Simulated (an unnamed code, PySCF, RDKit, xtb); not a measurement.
**CH2LiSi+: a search for the lowest isomer**

Given the formula CH2LiSi+ (charge +1) and nothing else, which arrangement of the atoms is the most stable in the gas at 600 K, and what are its properties?

The funnel: GFN2-xTB relaxations, single points with a density functional, relaxations at PBE0-D3(BJ)/pcseg-1, harmonic vibrations, and a last energy at a higher level. All values are calculated.

7 further runs of the same task are left out: 7 set aside as unsound or not needed.

### Step 1. Possible bonding patterns

All bonding patterns within simple valence rules are listed by program: one Lewis structure each, at most two rings and one unusual centre or charged pair. O–O, O–halogen and N–halogen bonds and N–N–N chains are not drawn. That gives 5 candidates.

| label | SMILES | spin |
| --- | --- | --- |
| c362 | [Li][Si+]=C | singlet |
| c568 | [Li][CH]=[SiH+] | singlet |
| c860 | [Li][SiH]=[CH+] | singlet |
| c864 | [Li][C+]=[SiH2] | singlet |
| c999 | [Li-]1[CH+][SiH+]1 | singlet |

Candidates are built by distance geometry, with a force field where one applies, in up to four conformers (letters a to d). 16 starts with atoms placed at random are added, to find patterns that the rules miss.

### Step 2. First filter: tight binding

All 21 starts are relaxed the same way. One of them, c568a (enumerated, embedded by distance geometry and UFF), in full:

Contents of start.xyz:

```xyz
5
c568a
C     -1.492291    -0.149453     1.044107
Li    -1.198127     1.436220     2.250714
Si    -0.442688    -0.371782    -0.254967
H     -2.268693    -0.840236     1.222347
H      0.489564    -0.533727    -1.417283
```

Started as:

```
$ xtb start.xyz --gfn 2 --opt --chrg 1
```

The program printed (excerpt; [...] marks lines left out):

```text
* xtb version 6.7.1
[...]
          :  # basis functions                  20          :
[...]
          :  # electrons                        10          :
[...]
          :  Hamiltonian                  GFN2-xTB          :
[...]
          :  net charge                          1          :
          :  unpaired electrons                  0          :
[...]
   *** convergence criteria satisfied after 14 iterations ***
[...]
   *** GEOMETRY OPTIMIZATION CONVERGED AFTER 9 ITERATIONS ***
[...]
   *** convergence criteria satisfied after 3 iterations ***
[...]
         ::                     SUMMARY                     ::
         :::::::::::::::::::::::::::::::::::::::::::::::::::::
         :: total energy              -4.669138718836 Eh    ::
         :: gradient norm              0.000332687513 Eh/a0 ::
         :: HOMO-LUMO gap              2.477824476672 eV    ::
         ::.................................................::
         :: SCC energy                -4.741162011410 Eh    ::
         :: -> isotropic ES            0.115259946599 Eh    ::
         :: -> anisotropic ES         -0.014717993203 Eh    ::
         :: -> anisotropic XC         -0.031456007093 Eh    ::
         :: -> dispersion             -0.001644706670 Eh    ::
         :: repulsion energy           0.072023292574 Eh    ::
         :: add. restraining           0.000000000000 Eh    ::
         :: total charge               1.000000000000 e     ::
         :::::::::::::::::::::::::::::::::::::::::::::::::::::
[...]
         5        2.0000           -0.5006502             -13.6234 (HOMO)
         6                         -0.4095918             -11.1456 (LUMO)
[...]
     #   Z          covCN         q      C6AA      α(0)
     1   6 C        2.572    -0.332    37.451    10.005
     2   3 Li       0.781     0.647    38.307    19.713
     3  14 Si       1.824     0.434   182.601    28.717
     4   1 H        0.930     0.146     1.415     1.860
     5   1 H        0.921     0.104     1.746     2.066
[...]
     #   Z sym  total        # sym  WBO       # sym  WBO       # sym  WBO
 ---------------------------------------------------------------------------
     1   6 C    3.724 --     3 Si   2.341     4 H    0.834     2 Li   0.458
     2   3 Li   0.642 --     1 C    0.458     3 Si   0.142
     3  14 Si   3.485 --     1 C    2.341     5 H    0.891     2 Li   0.142
                             4 H    0.111
     4   1 H    0.979 --     1 C    0.834     3 Si   0.111
     5   1 H    0.989 --     3 Si   0.891
 ---------------------------------------------------------------------------
[...]
molecular dipole:
                 x           y           z       tot (Debye)
 q only:       -1.911       0.850       2.278
   full:       -1.337       0.789       1.667       5.790
molecular quadrupole (traceless):
[...]
          | TOTAL ENERGY               -4.669138718836 Eh   |
          | GRADIENT NORM               0.000332687513 Eh/α |
          | HOMO-LUMO GAP               2.477824476672 eV   |
           -------------------------------------------------
[...]
```

### Step 3. What the search left

21 of the 21 relaxations converged; 17 ended on a minimum already found. 4 distinct structures remain:

| label | start | SMILES after | spin | energy (kcal/mol) | note |
| --- | --- | --- | --- | --- | --- |
| c632 | random and drawn | [Li][Si+]=C | singlet | 0.0 |  |
| c141 | random | [Li]1[CH2][Si]1 ‡ | singlet | 2.8 |  |
| c999a | drawn and random | [Li][CH]=[SiH+] | singlet | 26.4 | bonds changed |
| c389 | random and drawn | [Li][C+]=[SiH2] | singlet | 75.4 |  |

‡ marks the bonded skeleton alone, with all bonds drawn single: no Lewis structure was assigned that passes a check against the bond lengths.

### Step 4. Screening with a density functional

A choice of the minima (the low ones first, few conformers of a pattern, up to a cap) and the lowest that fell apart get a single point at r2SCAN-D4/def2-SVP on the tight-binding geometry, and one at HF/STO-3G for comparison. The lowest singlets are also tried as triplets at the same geometry (label ending in t). The first, c632:

Contents of input.yaml:

```yaml
basis:
  gaussian: {orbitals: def2-SVP}
crystal:
  periodic: [false, false, false]
  atoms:
    - {symbol: C, position_ang: [0.069454, -0.522620, -1.413037]}
    - {symbol: Li, position_ang: [0.950034, -0.538155, 2.804245]}
    - {symbol: Si, position_ang: [0.425495, -0.531027, 0.298708]}
    - {symbol: H, position_ang: [-0.070295, 0.385207, -1.985901]}
    - {symbol: H, position_ang: [-0.035579, -1.426275, -1.999895]}
magnetization: {spin_polarized: false}
hamiltonian: {xc: {name: r2SCAN}, dispersion: d4}
total_charge: 1
scf: {lower_state_search: off}
```

Started as:

```
$ dft run input.yaml --threads 1 --pin off --max-ram 2610MiB --events-out events.jsonl --progress --plain --runs-dir runs
```

The program printed (excerpt; [...] marks lines left out):

```text
Warning: RAYON_NUM_THREADS=1 ignored (pool sized by the plan → 1); use --threads N
Functional definition: r2SCAN
  name "r2SCAN"
[...]
606 factors; their error is unknown
[...]
mean field -9138.47329283 eV, -335.8326992319 hartree, gradient 2.5e-6 eV, S^2 0.000000; 0 other end points of the search recorded, 0 dependent functions left out
reference -9138.47330273 eV, -335.8326995956 hartree; 12, 12 occupied and 39, 39 virtual orbitals, 606 factors
Total energy: -9138.48675146 eV, -335.8331938275 hartree
Checks for a lower state left out: stability, starts, cluster_reference, orbital_swaps, neighbouring_geometries, increment
```

It took 1.1 s on 1 thread of AMD EPYC 9R45 (Zen 5), shared host.

Relative energies in kcal/mol, each column from its lowest structure that stays in one piece:

| label | SMILES | spin | GFN2-xTB | HF/STO-3G | r2SCAN-D4/def2-SVP |
| --- | --- | --- | --- | --- | --- |
| c141 | [Li]1[CH2][Si]1 ‡ | singlet | 2.8 | 0.0 | 0.0 |
| c632 | [Li][Si+]=C | singlet | 0.0 | 27.9 | 8.4 |
| c632t | [Li][Si+]=C | triplet | – | – | 33.9 |
| c999a | [Li][CH]=[SiH+] | singlet | 26.4 | 82.0 | 39.2 |
| c141t | [Li]1[CH2][Si]1 ‡ | triplet | – | – | 45.7 |
| c389 | [Li][C+]=[SiH2] | singlet | 75.4 | 82.2 | 72.2 |
| c999at | [Li][CH]=[SiH+] | triplet | – | – | 80.8 |

‡ marks the bonded skeleton alone, with all bonds drawn single: no Lewis structure was assigned that passes a check against the bond lengths.

### Step 5. Relaxing the best candidates

3 candidates are relaxed at PBE0-D3(BJ)/pcseg-1 (chosen among the lowest in one piece, with other spins of them). The first, c141:

Contents of input.yaml:

```yaml
crystal:
  periodic: [false, false, false]
  atoms:
    - {symbol: C, position_ang: [-0.035734, 0.400648, -0.803448]}
    - {symbol: Li, position_ang: [-1.374915, 1.283904, 0.484234]}
    - {symbol: Si, position_ang: [0.674953, -0.708406, 0.394267]}
    - {symbol: H, position_ang: [-0.626920, -0.039824, -1.604520]}
    - {symbol: H, position_ang: [0.597876, 1.200388, -1.182964]}
basis:
  gaussian:
    orbitals: pcseg-1.json
total_charge: 1
hamiltonian:
  xc: {name: PBE0}
  dispersion: d3bj
scf:
  lower_state_search: off
relax:
  f_tol: 0.003
```

The basis set pcseg-1 is read from a file made from the Basis Set Exchange's data (not shown).

Started as:

```
$ dft run input.yaml --threads 1 --pin off --max-ram 2610MiB --events-out events.jsonl --progress --plain --runs-dir runs
```

The program printed (excerpt; [...] marks lines left out):

```text
Warning: RAYON_NUM_THREADS=1 ignored (pool sized by the plan → 1); use --threads N
[...]
Functional definition: PBE0
  name "PBE0"
[...]
576 factors; integrals over basis functions are off by at most 2.0e-4 eV
[...]
mean field -9137.96503597 eV, -335.8140211366 hartree, gradient 1.9e-6 eV, S^2 0.000000; 0 other end points of the search recorded, 0 dependent functions left out
[...]
reference -9137.96507111 eV, -335.8140224281 hartree; 12, 12 occupied and 39, 39 virtual orbitals, 576 factors
relax step   1: F+E_penalty+E_count = -9138.04891577 eV  Δ(F+E_penalty+E_count) = +0.000e0 eV  max|allowed force component| = 1.493e0 eV/Å  Δτ_max = 0.0000 Å  (14 SCF iters, accepted)
[...]
relax step   5: F+E_penalty+E_count = -9138.20289694 eV  Δ(F+E_penalty+E_count) = -1.987e-5 eV  max|allowed force component| = 4.635e-3 eV/Å  Δτ_max = 0.0022 Å  (12 SCF iters, accepted)
[...]
relax step   6: F+E_penalty+E_count = -9138.20289934 eV  Δ(F+E_penalty+E_count) = -2.403e-6 eV  max|allowed force component| = 1.694e-3 eV/Å  Δτ_max = 0.0005 Å  (12 SCF iters, accepted)
Total energy: -9138.20293501 eV, -335.8227637650 hartree
Atom 0 at     0.015809     0.330459    -0.747346 Å, force    -0.001694     0.001404     0.000683 eV/Å
Atom 1 at    -1.478162     1.429493     0.356859 Å, force     0.000364    -0.000175    -0.000546 eV/Å
Atom 2 at     0.819960    -0.813546     0.282527 Å, force     0.000319    -0.000045    -0.000744 eV/Å
Atom 3 at    -0.684972    -0.036864    -1.517178 Å, force     0.000009    -0.001083     0.000132 eV/Å
Atom 4 at     0.562625     1.227168    -1.087292 Å, force     0.001001    -0.000101     0.000474 eV/Å
Dipole moment:    -1.117521     0.974191     0.378811 e Å
Checks for a lower state left out: stability, starts, cluster_reference, orbital_swaps, neighbouring_geometries, increment
```

Wall time 2.5 s (1 thread of AMD EPYC 9R45 (Zen 5), shared host).

Energy change by step (eV): 0.0000, -0.1422, -0.1517, -0.1540, -0.1540, -0.1540.

After the run. Bond lengths: C1–Li2 2.158 Å, C1–Si3 1.737 Å, C1–H4 1.104 Å, C1–H5 1.104 Å. Angles: Li2–C1–Si3 110.6°, Li2–C1–H4 95.0°, Li2–C1–H5 95.0°, Si3–C1–H4 119.2°, Si3–C1–H5 119.2°, H4–C1–H5 111.7°.

### Step 6. The relaxed candidates

| label | spin | r2SCAN-D4/def2-SVP (kcal/mol) | PBE0-D3(BJ)/pcseg-1, relaxed (kcal/mol) | time | note |
| --- | --- | --- | --- | --- | --- |
| c141 | singlet | 0.0 | 0.0 | 2.5 s | rearranged to [Li][CH2][Si] ‡ |
| c632 | singlet | 8.4 | 11.3 | 2.4 s |  |
| c632t | triplet | 33.9 | 35.2 | 13 s |  |

‡ marks the bonded skeleton alone, with all bonds drawn single: no Lewis structure was assigned that passes a check against the bond lengths.

c141: Bond lengths: C1–Li2 2.158 Å, C1–Si3 1.737 Å, C1–H4 1.104 Å, C1–H5 1.104 Å. Angles: Li2–C1–Si3 110.6°, Li2–C1–H4 95.0°, Li2–C1–H5 95.0°, Si3–C1–H4 119.2°, Si3–C1–H5 119.2°, H4–C1–H5 111.7°.

c632: Bond lengths: C1–Si3 1.690 Å, Li2–Si3 2.630 Å, C1–H4 1.096 Å, C1–H5 1.096 Å. Angles: C1–Si3–Li2 180.0°, Si3–C1–H4 123.0°, Si3–C1–H5 122.9°, H4–C1–H5 114.1°.

c632t: Bond lengths: C1–Si3 1.838 Å, Li2–Si3 2.617 Å, C1–H4 1.096 Å, C1–H5 1.096 Å. Angles: C1–Si3–Li2 131.5°, Si3–C1–H4 124.3°, Si3–C1–H5 122.1°, H4–C1–H5 113.5°.

### Step 7. Vibrations and thermal terms

The lowest few in one piece go on as finalists. Harmonic vibrations at PBE0-D3(BJ)/pcseg-1 test each finalist and give the zero-point energy and the thermal terms. The first, c141:

Contents of input.yaml:

```yaml
crystal:
  periodic: [false, false, false]
  atoms:
    - {symbol: C, position_ang: [0.015809, 0.330459, -0.747346]}
    - {symbol: Li, position_ang: [-1.478162, 1.429493, 0.356859]}
    - {symbol: Si, position_ang: [0.819960, -0.813546, 0.282527]}
    - {symbol: H, position_ang: [-0.684972, -0.036864, -1.517178]}
    - {symbol: H, position_ang: [0.562625, 1.227168, -1.087292]}
basis:
  gaussian:
    orbitals: pcseg-1.json
total_charge: 1
hamiltonian:
  xc: {name: PBE0}
  dispersion: d3bj
scf:
  lower_state_search: off
phonons: {}
```

The basis set pcseg-1 is read from a file made from the Basis Set Exchange's data (not shown).

Started as:

```
$ dft run input.yaml --threads 1 --pin off --max-ram 2610MiB --events-out events.jsonl --progress --plain --runs-dir runs
```

The program printed (excerpt; [...] marks lines left out):

```text
Warning: RAYON_NUM_THREADS=1 ignored (pool sized by the plan → 1); use --threads N
[... 2 set-up lines as earlier in the session ...]
[...]
576 factors; integrals over basis functions are off by at most 1.8e-4 eV
[...]
mean field -9138.11713786 eV, -335.8196107780 hartree, gradient 6.9e-7 eV, S^2 0.000000; 0 other end points of the search recorded, 0 dependent functions left out
[...]
reference -9138.11717351 eV, -335.8196120882 hartree; 12, 12 occupied and 39, 39 virtual orbitals, 576 factors
[...]
576 factors; integrals over basis functions are off by at most 1.8e-4 eV
mean field -9138.11703874 eV, -335.8196071355 hartree, gradient 3.0e-6 eV, S^2 0.000000; 0 other end points of the search recorded, 0 dependent functions left out
[...]
reference -9138.11707442 eV, -335.8196084466 hartree; 12, 12 occupied and 39, 39 virtual orbitals, 576 factors
[...]
576 factors; integrals over basis functions are off by at most 1.8e-4 eV
[...]
mean field -9138.11712127 eV, -335.8196101685 hartree, gradient 1.9e-6 eV, S^2 0.000000; 0 other end points of the search recorded, 0 dependent functions left out
[...]
reference -9138.11715692 eV, -335.8196114785 hartree; 12, 12 occupied and 39, 39 virtual orbitals, 576 factors
Total energy: -9138.20294027 eV, -335.8227639584 hartree
Atom 0 at     0.015809     0.330459    -0.747346 Å, force    -0.001796     0.001411     0.000940 eV/Å
Atom 1 at    -1.478162     1.429493     0.356859 Å, force     0.000520    -0.000287    -0.000668 eV/Å
Atom 2 at     0.819960    -0.813546     0.282527 Å, force     0.000252     0.000059    -0.000855 eV/Å
Atom 3 at    -0.684972    -0.036864    -1.517178 Å, force     0.000018    -0.001083     0.000122 eV/Å
Atom 4 at     0.562625     1.227168    -1.087292 Å, force     0.001007    -0.000100     0.000461 eV/Å
Dipole moment:    -1.117523     0.974192     0.378811 e Å
Vibrations: 143.21 348.11 415.36 481.15 720.22 934.43 1315.54 3047.82 3135.56 cm⁻¹, zero-point energy 0.653482 eV
Checks for a lower state left out: stability, starts, cluster_reference, orbital_swaps, neighbouring_geometries, increment
```

Wall time 9.9 s (1 thread of AMD EPYC 9R45 (Zen 5), shared host).

### Step 8. Zero-point energy and free-energy terms

At 600 K and 1 atm, ideal gas, rigid rotor and harmonic oscillator:

| label | SMILES | spin | point group | lowest mode (cm⁻¹) | zero-point (kcal/mol) | G − E (kcal/mol) |
| --- | --- | --- | --- | --- | --- | --- |
| c141 | [Li][CH2][Si] ‡ | singlet | Cs | 143 | 15.1 | -23.3 |
| c632 | [Li][Si+]=C | singlet | C2v | 58 | 14.8 | -23.8 |
| c632t | [Li][Si+]=C | triplet | Cs | 114 | 15.4 | -24.7 |

‡ marks the bonded skeleton alone, with all bonds drawn single: no Lewis structure was assigned that passes a check against the bond lengths.

### Step 9. The final energy

Single points at CCSD(T)/def2-TZVPP on the refined geometries decide the order.

c141, CCSD(T)/def2-TZVPP:

input.yaml, as its differences from that of step 7:

```diff
@@ -10,9 +10,6 @@
   gaussian:
-    orbitals: pcseg-1.json
+    orbitals: def2-TZVPP
 total_charge: 1
-hamiltonian:
-  xc: {name: PBE0}
-  dispersion: d3bj
-scf:
-  lower_state_search: off
-phonons: {}
+correlation:
+  method: ccsd_t
+  frozen_orbitals: {Li: 0, C: 1, H: 0, Si: 5}
```

Started as:

```
$ dft run input.yaml --threads 1 --pin off --max-ram 2610MiB --events-out events.jsonl --progress --plain --runs-dir runs
```

The program printed (excerpt; [...] marks lines left out):

```text
Warning: RAYON_NUM_THREADS=1 ignored (pool sized by the plan → 1); use --threads N
Functional definition: HF
  name "HF"
[...]
737 factors; integrals over basis functions are off by at most 7.0e-4 eV
[...]
mean field -9120.73624576 eV, -335.1808747745 hartree, gradient 3.9e-6 eV, S^2 0.000000; 0 other end points of the search recorded, 0 dependent functions left out
6 core orbitals not correlated: weight in the atoms' cores, before any rotation towards them, 1.000 or more for the frozen orbitals, at most 0.000 for the correlated occupied ones
reference -9120.73624576 eV, -335.1808747745 hartree; 6, 6 occupied and 108, 108 virtual orbitals, 737 factors
second order -7.92262973 eV of doubles, -0.00000000 eV of singles
cycle   1  -8.38756819 eV  change   -4.6e-1 eV  update   7.6e-2
[...]
cycle  10  -8.70925594 eV  change    8.8e-6 eV  update   1.3e-5
perturbative correction -0.37365378 eV, -0.0137315232 hartree
Total energy: -9129.81915547 eV, -335.5146655500 hartree
```

Run time: 2.1 s. Hardware: 1 thread of AMD EPYC 9R45 (Zen 5), shared host; peak memory 0.51 GiB.

### Step 10. c632 at CCSD(T)/def2-TZVPP

Contents of input.yaml:

```yaml
crystal:
  periodic: [false, false, false]
  atoms:
    - {symbol: C, position_ang: [0.070514, -0.522941, -1.402063]}
    - {symbol: Li, position_ang: [0.954796, -0.539108, 2.825588]}
    - {symbol: Si, position_ang: [0.417095, -0.529016, 0.251512]}
    - {symbol: H, position_ang: [-0.069334, 0.398602, -1.978544]}
    - {symbol: H, position_ang: [-0.033962, -1.440407, -1.992374]}
basis:
  gaussian: {orbitals: def2-TZVPP}
correlation: {method: ccsd_t, frozen_orbitals: {Li: 0, C: 1, H: 0, Si: 5}}
total_charge: 1
```

Started as:

```
$ dft run input.yaml --threads 1 --pin off --max-ram 2610MiB --events-out events.jsonl --progress --plain --runs-dir runs
```

The program printed (excerpt; [...] marks lines left out):

```text
Warning: RAYON_NUM_THREADS=1 ignored (pool sized by the plan → 1); use --threads N
[... 2 set-up lines as earlier in the session ...]
[...]
737 factors; integrals over basis functions are off by at most 1.1e-3 eV
[...]
mean field -9120.17965435 eV, -335.1604204174 hartree, gradient 5.5e-6 eV, S^2 0.000000; 2 other end points of the search recorded, 0 dependent functions left out; unrestricted orbitals would lower it
6 core orbitals not correlated: weight in the atoms' cores, before any rotation towards them, 1.000 or more for the frozen orbitals, at most 0.000 for the correlated occupied ones
reference -9120.17965435 eV, -335.1604204174 hartree; 6, 6 occupied and 108, 108 virtual orbitals, 737 factors
second order -7.91512225 eV of doubles, -0.00000000 eV of singles
cycle   1  -8.36959698 eV  change   -4.5e-1 eV  update   8.2e-2
[...]
cycle  10  -8.72524049 eV  change    8.6e-6 eV  update   8.2e-6
perturbative correction -0.40043820 eV, -0.0147158324 hartree
Total energy: -9129.30533304 eV, -335.4957829237 hartree
```

Run time: 2.4 s. Hardware: 1 thread of AMD EPYC 9R45 (Zen 5), shared host; peak memory 0.51 GiB.

For c632 the log finds that unrestricted Hartree-Fock orbitals lie lower, a sign to watch the closed-shell reference there.

### Step 11. Free energies and the winner

Energies in kcal/mol from c141; G adds the thermal terms to the CCSD(T)/def2-TZVPP energy.

| label | SMILES | spin | PBE0-D3(BJ)/pcseg-1 | HF/def2-TZVPP | MP2/def2-TZVPP | CCSD(T)/def2-TZVPP | G | share at equilibrium | T1 |
| --- | --- | --- | --- | --- | --- | --- | --- | --- | --- |
| c141 | [Li][CH2][Si] ‡ | singlet | 0.0 | 0.0 | 0.0 | 0.0 | 0.0 | 100.0 % | 0.014 |
| c632 | [Li][Si+]=C | singlet | 11.3 | 12.8 | 13.0 | 11.8 | 11.3 | < 0.1 % | 0.016 |
| c632t | [Li][Si+]=C | triplet | 35.2 | 15.5 | 43.8 | 40.9 | 39.4 | < 0.1 % | 0.019 |

‡ marks the bonded skeleton alone, with all bonds drawn single: no Lewis structure was assigned that passes a check against the bond lengths.

Lowest found: c141, `[Li][CH2][Si]` ‡, a singlet of point group Cs. Bond lengths: C1–Li2 2.158 Å, C1–Si3 1.737 Å, C1–H4 1.104 Å, C1–H5 1.104 Å. Angles: Li2–C1–Si3 110.6°, Li2–C1–H4 95.0°, Li2–C1–H5 95.0°, Si3–C1–H4 119.2°, Si3–C1–H5 119.2°, H4–C1–H5 111.7°.

```xyz
5

C     0.0158    0.3305   -0.7473
Li   -1.4782    1.4295    0.3569
Si    0.8200   -0.8135    0.2825
H    -0.6850   -0.0369   -1.5172
H     0.5626    1.2272   -1.0873
```

‡ marks the bonded skeleton alone, with all bonds drawn single: no Lewis structure was assigned that passes a check against the bond lengths.

(Continued in part 2 of 2.)
